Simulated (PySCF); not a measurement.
Gas-phase reaction: 3 CH₃CF₃ + 3 C₂H₂ (acetylene) = 3 C₂HF₃ + 2 C₃H₆ (propylene)

Method: PySCF energies plus ideal-gas RRHO corrections (1 bar). † marks an energy on the PBE0/def2-TZVP geometry and frequencies. CCSD(T) freezes the core. All species are closed-shell singlets. CCSD(T) isn't extrapolated to the basis-set limit.

CCSD(T)/def2-SVP† gives ΔH°(298 K) = 124 kJ.

**Question.** What do BLYP/def2-TZVP†, PBE0/def2-QZVP†, LDA/def2-TZVP† give?

**Answer.** BLYP/def2-TZVP†: 42 kJ; PBE0/def2-QZVP†: 31 kJ; LDA/def2-TZVP†: -25 kJ. For scale, ΔH°(298 K) is 124 kJ at this level, 94 kJ at ωB97M-V/def2-TZVP†, and runs from -48 to 164 kJ over the 20 levels computed.
